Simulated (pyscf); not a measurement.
Single points on ωB97X-D3(BJ)/def2-SVP structures (PySCF, gas phase).

Estimate the classical barrier height and the reaction energy of HO–Si(OH)(OH)–OH (SMILES O[Si](O)(O)O) + F–CH•–F (SMILES F[CH]F) -> HO–Si(OH)(OH)–O–CH(F)–F (SMILES O[Si](O)(O)OC(F)F) + H• (SMILES [H]) at ωB97M-D3(BJ)/def2-TZVP. The step runs on the doublet surface, breaks H–O and forms C–O; take the separated reactants as zero.

ΔE‡ = 210.7 kJ/mol, ΔE = +41.9 kJ/mol. Zero-point energy shifts the barrier by -13.0 kJ/mol. It is a substitution at O, with an imaginary mode of 1896i cm⁻¹. This is the saddle that the search found; another between the same sides may lie lower. The angle at the attacked O is 151°.
